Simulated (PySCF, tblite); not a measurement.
# C4H7OP: tautomers, NMR shifts, electronic excitations, part 2 of 4

tblite 0.8.0 and PySCF 2.14.0. Atoms count from 0. The steps go on from the part before.

## (11) Harmonic vibrations (C₄H₇OP, CC#CP(C)O): PBE0-D3(BJ)/def2-SVP

Job settings and geometry (Å):

```
{"job": {"xc": "PBE0", "basis": "def2-SVP", "d3": "d3bj", "grid": 2, "kind": "hessian"}, "charge": 0, "multiplicity": 1}
C      2.826221    -0.406268     0.501480
C      1.434093    -0.010581     0.398746
C      0.264177     0.317691     0.302148
P     -1.411752     0.905733     0.327923
C     -2.267335    -0.655238    -0.117969
O     -1.544902     1.664082    -1.157311
H      2.959871    -1.470302     0.251185
H      3.447154     0.181765    -0.192424
H      3.214294    -0.243389     1.519286
H     -3.345369    -0.456086    -0.203890
H     -2.103945    -1.395290     0.679123
H     -1.888726    -1.051451    -1.071398
H     -1.587969     2.615653    -1.014005
```

The log of the run:

```text
coarse grid: 11400 points
cycle   1  E = -572.3161741937  dE =  6.116e-01  |g| = 7.030e-01  |ddm| = 3.994e+00
cycle   2  E = -572.1981429423  dE =  1.180e-01  |g| = 1.042e+00  |ddm| = 2.246e+00
cycle   3  E = -572.4156242020  dE = -2.175e-01  |g| = 1.304e-01  |ddm| = 1.541e+00
cycle   4  E = -572.4193850833  dE = -3.761e-03  |g| = 4.768e-02  |ddm| = 1.946e-01
cycle   5  E = -572.4197945686  dE = -4.095e-04  |g| = 2.941e-02  |ddm| = 6.864e-02
cycle   6  E = -572.4200084713  dE = -2.139e-04  |g| = 5.669e-03  |ddm| = 2.990e-02
cycle   7  E = -572.4200168195  dE = -8.348e-06  |g| = 9.085e-04  |ddm| = 7.996e-03
final grid: 105576 points
cycle   8  E = -572.4969634389  dE = -1.828e-05  |g| = 8.035e-03  |ddm| = 3.023e-02
cycle   9  E = -572.4969511764  dE =  1.226e-05  |g| = 1.095e-02  |ddm| = 2.019e-02
cycle  10  E = -572.4969790652  dE = -2.789e-05  |g| = 1.546e-03  |ddm| = 1.303e-02
cycle  11  E = -572.4969795810  dE = -5.158e-07  |g| = 3.206e-04  |ddm| = 1.627e-03
cycle  12  E = -572.4969796018  dE = -2.072e-08  |g| = 1.609e-04  |ddm| = 4.419e-04
cycle  13  E = -572.4969796081  dE = -6.287e-09  |g| = 3.095e-05  |ddm| = 1.687e-04
cycle  14  E = -572.4969796083  dE = -2.499e-10  |g| = 7.011e-06  |ddm| = 4.424e-05
cycle  15  E = -572.4969796083  dE = -1.569e-11  |g| = 1.666e-06  |ddm| = 1.345e-05
converged SCF energy = -572.4969796083

mode    cm-1
  1     -27.2
  2      93.1
  3     116.9
  4     199.9
  5     229.8
  6     278.0
  7     303.0
  8     326.7
  9     446.6
 10     463.1
 11     553.9
 12     713.4
 13     812.9
 14     878.7
 15     904.3
 16    1024.2
 17    1028.7
 18    1068.6
 19    1080.3
 20    1289.0
 21    1384.6
 22    1423.1
 23    1434.6
 24    1438.1
 25    1442.4
 26    2307.8
 27    3051.2
 28    3062.3
 29    3144.1
 30    3146.5
 31    3180.7
 32    3183.7
 33    3898.5
ZPE 262.795  H(298)-E 288.020  G(298)-E 176.322 kJ/mol  S 374.64 J/(mol K)
```

It took 4.1 min on 1 thread of Arm Neoverse V2, shared host; peak memory 1.8 GiB.

Zero-point energy 262.80 kJ/mol (xTB gave 254.50). The log holds an imaginary mode, so this geometry is no minimum and the value is not that of one.

## (12) Single point (C4H7OP, CC#CP(C)O): M06-2X/def2-TZVP

Geometry: PBE0-D3(BJ)/def2-SVP.

The job, as its differences from that of step 11:

```diff
@@ -1,2 +1,2 @@
-{"job": {"xc": "PBE0", "basis": "def2-SVP", "d3": "d3bj", "grid": 2, "kind": "hessian"}, "charge": 0, "multiplicity": 1}
+{"job": {"kind": "sp", "xc": "M06-2X", "basis": "def2-TZVP", "grid": 3}, "charge": 0, "multiplicity": 1}
 C      2.826221    -0.406268     0.501480
```

The log of the run:

```text
coarse grid: 49616 points
cycle   1  E = -573.0751704778  dE =  7.970e-01  |g| = 6.430e-01  |ddm| = 3.542e+00
cycle   2  E = -573.0509108856  dE =  2.426e-02  |g| = 7.722e-01  |ddm| = 3.291e+00
cycle   3  E = -573.1573496983  dE = -1.064e-01  |g| = 9.002e-02  |ddm| = 2.597e+00
cycle   4  E = -573.1587063205  dE = -1.357e-03  |g| = 4.395e-02  |ddm| = 1.420e-01
cycle   5  E = -573.1591236152  dE = -4.173e-04  |g| = 1.770e-02  |ddm| = 6.172e-02
cycle   6  E = -573.1591942873  dE = -7.067e-05  |g| = 5.365e-03  |ddm| = 1.865e-02
cycle   7  E = -573.1592015202  dE = -7.233e-06  |g| = 7.168e-04  |ddm| = 8.617e-03
final grid: 158392 points
cycle   8  E = -573.1597898950  dE = -9.236e-06  |g| = 1.804e-03  |ddm| = 4.074e-02
cycle   9  E = -573.1597901141  dE = -2.191e-07  |g| = 1.474e-03  |ddm| = 5.659e-03
cycle  10  E = -573.1597905243  dE = -4.102e-07  |g| = 3.285e-04  |ddm| = 2.703e-03
cycle  11  E = -573.1597905436  dE = -1.930e-08  |g| = 1.263e-04  |ddm| = 8.583e-04
cycle  12  E = -573.1597905470  dE = -3.355e-09  |g| = 4.381e-05  |ddm| = 1.585e-04
converged SCF energy = -573.1597905470
```

It took 23 s on 1 thread of Arm Neoverse V2, shared host; peak memory 0.74 GiB.

## (13) Single point (C4H7OP, CC#CP(C)O): M06-2X/def2-TZVP in methanol

Geometry: PBE0-D3(BJ)/def2-SVP.

The job, as its differences from that of step 12:

```diff
@@ -1,2 +1,2 @@
-{"job": {"kind": "sp", "xc": "M06-2X", "basis": "def2-TZVP", "grid": 3}, "charge": 0, "multiplicity": 1}
+{"job": {"kind": "sp", "xc": "M06-2X", "basis": "def2-TZVP", "grid": 3, "solvent": "methanol"}, "charge": 0, "multiplicity": 1}
 C      2.826221    -0.406268     0.501480
```

The log of the run:

```text
final grid: 158392 points
cycle   1  E = -573.1710646058  dE = -1.062e-03  |g| = 2.516e-02  |ddm| = 3.285e-01
cycle   2  E = -573.1710358215  dE =  2.878e-05  |g| = 3.023e-02  |ddm| = 1.694e-01
cycle   3  E = -573.1712384663  dE = -2.026e-04  |g| = 5.719e-03  |ddm| = 4.817e-02
cycle   4  E = -573.1712461731  dE = -7.707e-06  |g| = 1.823e-03  |ddm| = 1.142e-02
cycle   5  E = -573.1712471426  dE = -9.695e-07  |g| = 8.938e-04  |ddm| = 1.069e-02
cycle   6  E = -573.1712473133  dE = -1.707e-07  |g| = 2.029e-04  |ddm| = 2.291e-03
cycle   7  E = -573.1712473232  dE = -9.895e-09  |g| = 4.320e-05  |ddm| = 6.774e-04
converged SCF energy = -573.1712473232
```

Run time: 22 s. Hardware: 1 thread of Arm Neoverse V2, shared host; peak memory 0.78 GiB.

## (14) Tautomers: M06-2X/def2-TZVP

This step combines the energies above: geometries from PBE0-D3(BJ)/def2-SVP, zero-point and thermal terms from PBE0-D3(BJ)/def2-SVP.

Job settings and geometry (Å):

```
{"job": {"kind": "ta", "tautomers": ["CC#CP(C)O"], "geom": {"xc": "PBE0", "basis": "def2-SVP", "d3": "d3bj", "grid": 1}, "hess": 1, "level": {"xc": "M06-2X", "basis": "def2-TZVP", "grid": 3, "solvents": ["methanol"]}}, "charge": 0, "multiplicity": 1}
C      2.888009     0.302402     0.038788
C      1.488903    -0.053847     0.166120
C      0.314614    -0.354103     0.271403
P     -1.363308    -0.906234     0.358524
C     -2.323058     0.522688    -0.202252
O     -1.658282    -2.189195    -0.341191
H      3.469108    -0.081861     0.891106
H      3.313343    -0.123161    -0.883146
H      3.015760     1.395067     0.001817
H     -1.579654    -0.906939     1.768068
H     -2.062420     1.425869     0.367961
H     -2.113995     0.682223    -1.269613
H     -3.391433     0.293211    -0.079843
```

Output (the driver's rows laid out field by field):

```text
tautomers, M06-2X/def2-TZVP // PBE0-D3(BJ)/def2-SVP

row 1
  formula                 C4H7OP
  charge                  0
  multiplicity            1
  smiles                  CC#C[P@@H](C)=O
  kept                    yes
  pieces                  1
  point_group             C1
  electronic              0.0
  enthalpy                0.0
  free_energy             0.0
  solution                methanol 0.0
  share_gas               0.9948
  share_solution          methanol 1.0

row 2
  formula                 C4H7OP
  charge                  0
  multiplicity            1
  smiles                  CC#CP(C)O
  kept                    yes
  pieces                  1
  point_group             C1
  electronic              11.79
  enthalpy                15.25
  free_energy             13.03
  solution                methanol 30.02
  share_gas               0.005188
  share_solution          methanol 5.505e-06
```

Wall time 11 min (1 thread of Arm Neoverse V2, shared host); peak memory 0.78 GiB.

Energies above the first form (kJ/mol, gas phase, 298 K for the thermal columns):

| no. | tautomer | electronic | enthalpy | free energy |
| --- | --- | --- | --- | --- |
| form 0 | CC#C[P@@H](C)=O | 0.0 | 0.0 | 0.0 |
| form 1 | CC#CP(C)O | 11.8 | 15.2 | 13.0 |

Free energies in a continuum (kJ/mol, same sign): methanol: form 0 0.0, form 1 30.0.

Shares at 298 K in the gas phase: 0: 99 %, 1: 1 %.

## (15) NMR shifts: GIAO PBE0/pcSseg-1

The job, as its differences from that of step 14:

```diff
@@ -1,2 +1,2 @@
-{"job": {"kind": "ta", "tautomers": ["CC#CP(C)O"], "geom": {"xc": "PBE0", "basis": "def2-SVP", "d3": "d3bj", "grid": 1}, "hess": 1, "level": {"xc": "M06-2X", "basis": "def2-TZVP", "grid": 3, "solvents": ["methanol"]}}, "charge": 0, "multiplicity": 1}
+{"job": {"kind": "nmr", "xc": "PBE0", "basis": "pcSseg-1", "pop": false}, "charge": 0, "multiplicity": 1}
 C      2.888009     0.302402     0.038788
```

With the program's defaults for keys left out, this is: GIAO PBE0/pcSseg-1 NMR shielding, non-relativistic, gas phase.

The log of the run:

```text
coarse grid: 11400 points
cycle   1  E = -572.4990003471  dE =  8.467e-01  |g| = 9.412e-01  |ddm| = 3.781e+00
cycle   2  E = -571.7212042065  dE =  7.778e-01  |g| = 2.105e+00  |ddm| = 5.305e+00
cycle   3  E = -572.6647551808  dE = -9.436e-01  |g| = 2.382e-01  |ddm| = 4.477e+00
cycle   4  E = -572.6768408825  dE = -1.209e-02  |g| = 1.046e-01  |ddm| = 3.887e-01
cycle   5  E = -572.6786286611  dE = -1.788e-03  |g| = 5.931e-02  |ddm| = 1.158e-01
cycle   6  E = -572.6794960074  dE = -8.673e-04  |g| = 8.804e-03  |ddm| = 4.657e-02
cycle   7  E = -572.6795144012  dE = -1.839e-05  |g| = 2.420e-03  |ddm| = 1.093e-02
cycle   8  E = -572.6795158437  dE = -1.443e-06  |g| = 4.661e-04  |ddm| = 3.402e-03
final grid: 105576 points
cycle   9  E = -572.7273482290  dE = -1.556e-05  |g| = 9.350e-03  |ddm| = 4.033e-02
cycle  10  E = -572.7273174691  dE =  3.076e-05  |g| = 1.555e-02  |ddm| = 2.875e-02
cycle  11  E = -572.7273662137  dE = -4.874e-05  |g| = 2.387e-03  |ddm| = 2.185e-02
cycle  12  E = -572.7273673548  dE = -1.141e-06  |g| = 1.327e-04  |ddm| = 2.670e-03
cycle  13  E = -572.7273673584  dE = -3.619e-09  |g| = 6.417e-05  |ddm| = 2.983e-04
cycle  14  E = -572.7273673594  dE = -1.006e-09  |g| = 1.799e-05  |ddm| = 8.597e-05
cycle  15  E = -572.7273673595  dE = -4.252e-11  |g| = 1.370e-05  |ddm| = 2.296e-05
converged SCF energy = -572.7273673595

GIAO shielding tensors (ppm)
atom      isotropic    diamagn.    paramagn.     s11        s22        s33       span
  0 C      179.241     253.421     -74.180    170.590    171.120    196.015     25.425
  1 C       78.029     269.015    -190.986     -9.634     -0.890    244.610    254.244
  2 C      103.336     278.193    -174.857     11.203     21.853    276.953    265.751
  3 P      358.379     963.013    -604.633    254.576    277.273    543.290    288.714
  4 C      163.276     257.064     -93.787    141.771    161.616    186.442     44.671
  5 O      230.165     390.757    -160.592    129.047    267.180    294.269    165.222
  6 H       29.271      27.367       1.904     24.416     27.333     36.065     11.650
  7 H       29.158      28.531       0.627     24.378     27.393     35.702     11.324
  8 H       29.371      29.585      -0.214     24.471     27.609     36.033     11.562
  9 H       23.785      27.244      -3.459     20.843     21.551     28.961      8.118
 10 H       30.390      31.632      -1.242     26.532     28.889     35.750      9.219
 11 H       29.602      31.270      -1.668     26.689     28.225     33.892      7.203
 12 H       29.811      27.054       2.758     26.450     27.215     35.769      9.319
```

Wall time 12 s (1 thread of Arm Neoverse V2, shared host); peak memory 0.75 GiB.

The references, computed at this level on geometries of the same kind, shield at (ppm): 1H TMS 31.27, 13C TMS 184.4, 17O H2O 334.6, 31P H3PO4 310.1. Their shielding less the atom's gives the shift. The references are single molecules in the gas phase, so shifts against H2O, NH3, PH3, H3PO4 or CFCl3 are not on the usual liquid scales and can be off by tens of ppm. Atoms listed in one row are averaged.

| atoms | environment | σ (ppm) | δ (ppm) | δ scaled to CDCl3 |
| --- | --- | --- | --- | --- |
| C1 | alkyne carbon | 78.0 | 106.4 | 102.8 |
| C2 | alkyne carbon | 103.3 | 81.1 | 78.2 |
| C4 | methyl carbon bonded to P | 163.3 | 21.1 | 20.0 |
| C0 | propargylic methyl carbon | 179.2 | 5.2 | 4.5 |
| H9 | hydrogen on a phosphorus bonded to 2 C, O | 23.78 | 7.48 | – |
| H6, H7, H8 | hydrogen on a propargylic methyl carbon | 29.27 | 2.00 | 2.11 |
| H10, H11, H12 | hydrogen on a methyl carbon bonded to P | 29.93 | 1.33 | 1.48 |
| P3 | phosphorus bonded to 2 C, O, H | 358.4 | -48.2 | – |
| O5 | P=O oxygen | 230.2 | 104.4 | – |

The scaled column applies a straight-line fit of computed shieldings to shifts measured in CDCl3 (root-mean-square error 0.21 ppm for H, 2.0 ppm for C).

## (16) NMR shifts (C4H7OP, CC#CP(C)O): GIAO PBE0/pcSseg-1

Job settings and geometry (Å):

```
{"job": {"kind": "nmr", "xc": "PBE0", "basis": "pcSseg-1", "pop": false}, "charge": 0, "multiplicity": 1}
C      2.826221    -0.406268     0.501480
C      1.434093    -0.010581     0.398746
C      0.264177     0.317691     0.302148
P     -1.411752     0.905733     0.327923
C     -2.267335    -0.655238    -0.117969
O     -1.544902     1.664082    -1.157311
H      2.959871    -1.470302     0.251185
H      3.447154     0.181765    -0.192424
H      3.214294    -0.243389     1.519286
H     -3.345369    -0.456086    -0.203890
H     -2.103945    -1.395290     0.679123
H     -1.888726    -1.051451    -1.071398
H     -1.587969     2.615653    -1.014005
```

With the program's defaults for keys left out, this is: GIAO PBE0/pcSseg-1 NMR shielding, non-relativistic, gas phase.

The log of the run:

```text
coarse grid: 11400 points
cycle   1  E = -572.5745430912  dE =  6.499e-01  |g| = 7.272e-01  |ddm| = 3.740e+00
cycle   2  E = -572.4555143590  dE =  1.190e-01  |g| = 1.074e+00  |ddm| = 2.119e+00
cycle   3  E = -572.6750028027  dE = -2.195e-01  |g| = 1.415e-01  |ddm| = 1.521e+00
cycle   4  E = -572.6791863934  dE = -4.184e-03  |g| = 4.789e-02  |ddm| = 1.933e-01
cycle   5  E = -572.6795844899  dE = -3.981e-04  |g| = 2.934e-02  |ddm| = 6.486e-02
cycle   6  E = -572.6797903946  dE = -2.059e-04  |g| = 6.040e-03  |ddm| = 2.634e-02
cycle   7  E = -572.6797993792  dE = -8.985e-06  |g| = 1.091e-03  |ddm| = 7.639e-03
final grid: 105576 points
cycle   8  E = -572.7270973796  dE = -1.945e-05  |g| = 8.671e-03  |ddm| = 3.116e-02
cycle   9  E = -572.7270822157  dE =  1.516e-05  |g| = 1.222e-02  |ddm| = 2.084e-02
cycle  10  E = -572.7271140331  dE = -3.182e-05  |g| = 1.559e-03  |ddm| = 1.367e-02
cycle  11  E = -572.7271145202  dE = -4.872e-07  |g| = 2.586e-04  |ddm| = 1.513e-03
cycle  12  E = -572.7271145251  dE = -4.818e-09  |g| = 2.230e-04  |ddm| = 4.109e-04
cycle  13  E = -572.7271145373  dE = -1.225e-08  |g| = 3.457e-05  |ddm| = 1.735e-04
cycle  14  E = -572.7271145376  dE = -2.919e-10  |g| = 7.883e-06  |ddm| = 5.453e-05
converged SCF energy = -572.7271145376

GIAO shielding tensors (ppm)
atom      isotropic    diamagn.    paramagn.     s11        s22        s33       span
  0 C      178.364     252.757     -74.393    169.944    170.873    194.275     24.331
  1 C       69.965     270.003    -200.039     -5.687      2.780    212.800    218.487
  2 C       96.473     274.253    -177.780      1.597      5.945    281.876    280.279
  3 P      234.568     964.271    -729.703     55.978    246.904    400.822    344.844
  4 C      162.054     253.799     -91.744    137.892    167.073    181.198     43.307
  5 O      284.693     387.708    -103.016    227.750    291.751    334.576    106.826
  6 H       29.265      29.680      -0.415     24.254     27.592     35.949     11.695
  7 H       29.170      28.412       0.758     24.464     27.473     35.573     11.110
  8 H       29.224      27.470       1.754     24.370     27.465     35.836     11.466
  9 H       29.798      27.719       2.078     26.246     27.134     36.013      9.767
 10 H       30.291      30.553      -0.262     26.467     28.285     36.120      9.653
 11 H       29.189      31.293      -2.105     25.769     27.907     33.891      8.122
 12 H       29.964      30.144      -0.179     21.903     25.512     42.478     20.575
```

Run time: 12 s. Hardware: 1 thread of Arm Neoverse V2, shared host; peak memory 0.75 GiB.

The references, computed at this level on geometries of the same kind, shield at (ppm): 1H TMS 31.27, 13C TMS 184.4, 17O H2O 334.6, 31P H3PO4 310.1. Their shielding less the atom's gives the shift. The references are single molecules in the gas phase, so shifts against H2O, NH3, PH3, H3PO4 or CFCl3 are not on the usual liquid scales and can be off by tens of ppm. Atoms listed in one row are averaged.

| atoms | environment | σ (ppm) | δ (ppm) | δ scaled to CDCl3 |
| --- | --- | --- | --- | --- |
| C1 | alkyne carbon | 70.0 | 114.4 | 110.6 |
| C2 | alkyne carbon | 96.5 | 87.9 | 84.9 |
| C4 | methyl carbon bonded to P | 162.1 | 22.4 | 21.2 |
| C0 | propargylic methyl carbon | 178.4 | 6.0 | 5.4 |
| H6, H7, H8 | hydrogen on a propargylic methyl carbon | 29.22 | 2.05 | 2.16 |
| H9, H10, H11 | hydrogen on a methyl carbon bonded to P | 29.76 | 1.51 | 1.65 |
| H12 | hydrogen on an oxygen bonded to P | 29.96 | 1.30 | – |
| P3 | phosphorus bonded to 2 C, O | 234.6 | 75.6 | – |
| O5 | oxygen bonded to P, H | 284.7 | 49.9 | – |

The scaled column applies a straight-line fit of computed shieldings to shifts measured in CDCl3 (root-mean-square error 0.21 ppm for H, 2.0 ppm for C).

## (17) Electronic excitations: TDDFT PBE0/def2-SVPD

Job settings and geometry (Å):

```
{"job": {"kind": "uv", "xc": "PBE0", "basis": "def2-SVPD", "nstates": 6, "ntriplets": 0}, "charge": 0, "multiplicity": 1}
C      2.888009     0.302402     0.038788
C      1.488903    -0.053847     0.166120
C      0.314614    -0.354103     0.271403
P     -1.363308    -0.906234     0.358524
C     -2.323058     0.522688    -0.202252
O     -1.658282    -2.189195    -0.341191
H      3.469108    -0.081861     0.891106
H      3.313343    -0.123161    -0.883146
H      3.015760     1.395067     0.001817
H     -1.579654    -0.906939     1.768068
H     -2.062420     1.425869     0.367961
H     -2.113995     0.682223    -1.269613
H     -3.391433     0.293211    -0.079843
```

Level: TDDFT PBE0/def2-SVPD, vertical, gas phase, core orbitals frozen in the response.

The log of the run:

```text
coarse grid: 11400 points
cycle   1  E = -572.2557481271  dE =  8.004e-01  |g| = 8.897e-01  |ddm| = 6.732e+00
cycle   2  E = -571.4800410635  dE =  7.757e-01  |g| = 2.069e+00  |ddm| = 3.393e+00
cycle   3  E = -572.4162459860  dE = -9.362e-01  |g| = 2.097e-01  |ddm| = 2.463e+00
cycle   4  E = -572.4259343300  dE = -9.688e-03  |g| = 9.624e-02  |ddm| = 4.888e-01
cycle   5  E = -572.4276481885  dE = -1.714e-03  |g| = 5.085e-02  |ddm| = 1.793e-01
cycle   6  E = -572.4283046914  dE = -6.565e-04  |g| = 7.000e-03  |ddm| = 7.377e-02
cycle   7  E = -572.4283167802  dE = -1.209e-05  |g| = 1.986e-03  |ddm| = 1.528e-02
cycle   8  E = -572.4283177964  dE = -1.016e-06  |g| = 3.911e-04  |ddm| = 3.785e-03
final grid: 105576 points
cycle   9  E = -572.5056267020  dE = -1.696e-05  |g| = 8.824e-03  |ddm| = 8.971e-02
cycle  10  E = -572.5055978098  dE =  2.889e-05  |g| = 1.463e-02  |ddm| = 2.702e-02
cycle  11  E = -572.5056437421  dE = -4.593e-05  |g| = 2.414e-03  |ddm| = 1.581e-02
cycle  12  E = -572.5056449812  dE = -1.239e-06  |g| = 1.234e-04  |ddm| = 2.883e-03
cycle  13  E = -572.5056449840  dE = -2.779e-09  |g| = 7.863e-05  |ddm| = 3.381e-04
cycle  14  E = -572.5056449853  dE = -1.290e-09  |g| = 4.045e-05  |ddm| = 1.621e-04
cycle  15  E = -572.5056449857  dE = -3.922e-10  |g| = 1.128e-05  |ddm| = 7.019e-05
converged SCF energy = -572.5056449857

Static polarisability (au): isotropic 77.126, principal 59.682 65.426 106.269

Singlet excitations
state   eV       nm        f      main configurations
  1   5.8731    211.1   0.00029   H-2->L 0.31, H->L 0.23, H-1->L 0.20
  2   6.0460    205.1   0.00675   H->L 0.48, H-1->L+1 0.23, H-1->L 0.13
  3   6.0964    203.4   0.00844   H-1->L 0.34, H-1->L+1 0.22, H-2->L+1 0.15
  4   6.2394    198.7   0.00324   H-2->L 0.59, H->L 0.20, H-1->L+1 0.08
  5   6.4663    191.7   0.05478   H->L+1 0.35, H-3->L 0.35, H-1->L 0.13
  6   6.5711    188.7   0.00637   H->L+1 0.38, H-3->L 0.26, H-2->L+1 0.24
```

Run time: 18 s. Hardware: 1 thread of Arm Neoverse V2, shared host; peak memory 0.84 GiB.

Frontier orbitals and where they lie:

| orbital | eV | atoms |
| --- | --- | --- |
| HOMO−3 | -8.51 | C2 29 %, O5 23 %, C1 23 % |
| HOMO−2 | -8.32 | C2 37 %, C1 33 %, O5 12 % |
| HOMO−1 | -7.90 | O5 53 %, C2 16 %, C1 14 % |
| HOMO | -7.80 | O5 58 %, P3 14 %, C4 9 % |
| LUMO | -0.30 | C1 25 %, C2 24 %, P3 19 % |
| LUMO+1 | -0.18 | C1 25 %, C2 22 %, P3 15 % |
| LUMO+2 | 0.46 | C0 30 %, C1 20 %, C2 11 % |

With each of the 6 states as a Gaussian band of 0.4 eV half-width at 1/e, the curve within the window shown has maxima at 192 nm (ε 2,800) L/(mol cm). Beyond the last state computed it falls off for lack of states. The curve at chosen wavelengths:

```json
{"nm": "180", "ε (L/mol/cm)": "966"}
{"nm": "182", "ε (L/mol/cm)": "1357"}
{"nm": "184", "ε (L/mol/cm)": "1773"}
{"nm": "186", "ε (L/mol/cm)": "2169"}
{"nm": "189", "ε (L/mol/cm)": "2620"}
{"nm": "191", "ε (L/mol/cm)": "2779"}
{"nm": "193", "ε (L/mol/cm)": "2809"}
{"nm": "195", "ε (L/mol/cm)": "2722"}
{"nm": "197", "ε (L/mol/cm)": "2541"}
{"nm": "199", "ε (L/mol/cm)": "2296"}
{"nm": "202", "ε (L/mol/cm)": "1874"}
{"nm": "204", "ε (L/mol/cm)": "1590"}
{"nm": "206", "ε (L/mol/cm)": "1323"}
{"nm": "208", "ε (L/mol/cm)": "1081"}
{"nm": "210", "ε (L/mol/cm)": "868"}
{"nm": "212", "ε (L/mol/cm)": "685"}
{"nm": "215", "ε (L/mol/cm)": "465"}
{"nm": "217", "ε (L/mol/cm)": "351"}
{"nm": "219", "ε (L/mol/cm)": "260"}
{"nm": "221", "ε (L/mol/cm)": "189"}
{"nm": "223", "ε (L/mol/cm)": "135"}
{"nm": "225", "ε (L/mol/cm)": "95"}
{"nm": "228", "ε (L/mol/cm)": "54"}
{"nm": "230", "ε (L/mol/cm)": "36"}
{"nm": "232", "ε (L/mol/cm)": "24"}
{"nm": "234", "ε (L/mol/cm)": "16"}
```

Ground-state properties from the same run:

| property | computed |
| --- | --- |
| dipole moment (D) | 5.02 |
| polarisability (Å³) | 11.43 |
| HOMO–LUMO gap (eV) | 7.50 |
| −ε(HOMO) (eV) | 7.80 |

(Continued in part 3 of 4.)
